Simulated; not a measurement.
Basis-set extrapolation for `Cn1cccc1` (PBE0-D4/def2-TZVP geometry, frozen core). Multiplicity 1, RHF reference.

```csv
,def2-TZVPP,def2-QZVPP
HF,-247.933912,-247.945034
MP2 correlation,-1.020030,-1.085394
CCSD(T) correlation,-1.097671,not run
```

Energies in hartree. Use E(X) = E(∞) + A·exp(−7.88·√X) for Hartree–Fock and E(X) = E(∞) + B·X^(−2.97) for correlation, with X = 3 and 4, and add CCSD(T) minus MP2 of the smaller set to the MP2 limit.

What is the CCSD(T) energy at the basis-set limit?

HF limit: -247.945034 + (-0.011122) × 0.13774 = -247.94657. MP2 limit: -1.085394 + (-0.065364) × 0.74074 = -1.13381. Higher-order term: -1.097671 − (-1.020030) = -0.07764. Total: -249.15802 hartree, 79.3 kcal/mol below CCSD(T)/def2-TZVPP.

Wall-clock times of runs on this molecule (13 atoms): PBE0-D4/def2-TZVPP single point, 3 s; CCSD(T)/def2-TZVPP single point, 4.8 min. They ran on 4 threads of Arm Neoverse V2. The hosts were shared, and the program was a development build.
